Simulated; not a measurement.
The gradient vanishes at this geometry of CH3O.

```xyz
5

C     -0.4400     0.0232     0.1185
O      0.7802    -0.5741    -0.0661
H     -1.2804    -0.6490    -0.0356
H     -0.5359     1.0998    -0.0295
H      1.4761     0.1002     0.0126
```
Charge 0, spin multiplicity 2.

Q: Minimum or saddle, according to PBE/def2-TZVP, unrestricted as run?

A: Minimum. Vibrational wavenumbers (cm⁻¹): 412, 520, 1022, 1178, 1325, 1435, 3064, 3206, 3706. At this point <S²> = 0.75.
